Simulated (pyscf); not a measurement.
Elementary routes open to `[OH][PH][OH]` + `[GaH3]` in the gas phase (singlet surface):
A. `[OH][GaH2]` + `[OH][PH2]` (O–P, Ga–H broken; Ga–O, H–P formed)
B. `[OH][PH][O][GaH2]` + `[H][H]` (H–O, Ga–H broken; Ga–O, H–H formed)

Optimised with ωB97X-D3(BJ)/def2-SVP in PySCF.

Question: Rank the routes by free-energy barrier from the separated reactants at 298 K, lowest first, for ωB97M-D3(BJ)/def2-TZVP energies (ideal gas, 1 atm, RRHO with modes under 100 cm⁻¹ raised to 100, one conformer, R ln 2 for chiral ones without a mode under 150 cm⁻¹).

Answer: B (17.8 kcal/mol), A (29.1 kcal/mol)

Route B is the fastest of these, ahead of the next by 11.3 kcal/mol. The most stable products are those of B (ΔG = -18.1 kcal/mol), so kinetics and thermodynamics agree. At 1200 K B is still the fastest. A: On the reactant side the descent ends in an adduct with a Ga–O contact (not fully relaxed), 15.0 kcal/mol under the separated species and 29.3 kcal/mol under the saddle at ωB97X-D3(BJ)/def2-TZVP. On the product side the descent ends in a complex, 5.6 kcal/mol under the separated species and 27.9 kcal/mol under the saddle at ωB97X-D3(BJ)/def2-TZVP. B: On the reactant side the descent ends in an adduct with a Ga–O contact (not fully relaxed), 15.0 kcal/mol under the separated species and 21.0 kcal/mol under the saddle at ωB97X-D3(BJ)/def2-TZVP. On the product side the descent ends in a weak complex with H₂ (the Ga–P and Ga–O contacts lie inside the gallium product), 1.6 kcal/mol under the separated species and 30.7 kcal/mol under the saddle at ωB97X-D3(BJ)/def2-TZVP. Only these routes are compared; each barrier is that of the saddle found, and lower ones may exist. Elements up to Kr have no core potential and no relativistic terms here.
